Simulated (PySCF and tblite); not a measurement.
The numbers below are computed, except where a source is named.
C4H10S, numbered as in [CH3:1][CH2:2][CH2:3][CH2:4][SH:5].

Level: PBE0-D3(BJ)/def2-SVP (IEF-PCM, chloroform)//GFN2-xTB, thermal terms from GFN2-xTB, symmetry numbers and mirror pairs counted. Conformers within 3 kcal/mol (GFN2-xTB free energy) were kept, 7 at most. GIAO shieldings: wB97X-D/pcSseg-1 (IEF-PCM, chloroform). Shifts are against TMS (¹H), TMS (¹³C) at the same level. Run with PySCF (density fitting) and tblite.

Torsions listed: C1–C2–C3–C4, C2–C3–C4–S5, C3–C4–S5–H5. Of a mirror pair one member is shown.

| conformer | shape | symmetry | E(GFN2) kcal/mol | E(DFT) kcal/mol |
| --- | --- | --- | --- | --- |
| 1 | -179°, 63°, 60° | C1 (pair) | 0.00 | 0.00 |
| 2 | 175°, 69°, -70° | C1 (pair) | 0.45 | 0.02 |
| 3 | 180°, -177°, -60° | C1 (pair) | 0.01 | 0.19 |
| 4 | 70°, 62°, 60° | C1 (pair) | 0.53 | 0.18 |
| 5 | -68°, -179°, 60° | C1 (pair) | 0.45 | 0.60 |

Not shown: 2 more, 13.0 % in all.

**Question.** How much do the weights at 298.15 K and the averaged shift of H2 depend on how the conformers are weighted?

**Answer.** 
```
                                                              weighting  1 (%)  2 (%)  3 (%)  4 (%)  5 (%)  δ (ppm)  rms dipole (D)
DFT energy with thermal terms, symmetry and mirror images (full scheme)     23     22     20     14      8     1.44            2.01
                             DFT energy with symmetry and mirror images     23     23     17     17      9     1.46            2.01
                                                        bare DFT energy     23     23     17     17      9     1.46            2.01
                        GFN2-xTB energy with symmetry and mirror images     26     12     25     11     12     1.44            2.03
                                                   GFN2-xTB free energy     25     12     30      8     11     1.43            2.04
                                                leading conformer alone    100      0      0      0      0     1.62            1.95
                                                          equal weights     14     14     14     14     14     1.44            2.02
                         full scheme, search stopped after three starts      0      0      0     63     37     1.62            2.02
```

The largest departure from the full scheme, 0.18 ppm, comes with: leading conformer alone.

For its torsions the set is small; conformers may be missing.

The run behind this (15 atoms in its input) took 7 min on one thread of Intel Xeon Platinum 8259CL. The host was shared with other jobs, which can slow a run.
